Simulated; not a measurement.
**Diamond: surface energy of the (100) face by level of theory**

No measured value is used here.

```tsv
level (code)	value (J/m²)
LDA	9.35
PBE	8.47
r²SCAN	9.04
HSE06	___
```

### Question
Complete the blanks.

### Answer

- HSE06, value (J/m²): 9.80

Computed faces are unreconstructed (1×1), with two dangling bonds per surface atom and no magnetic moments set; the real clean face lowers its energy by forming dimers (2×1), and spin polarisation could also lower the 1×1 values. Values are at the level's own relaxed cell with 16-layer slabs; HSE06 at the r²SCAN cell with a 12-layer slab. The program's density-functional and Hartree–Fock values are scalar-relativistic unless marked +SOC, with PAW data made under PBE.
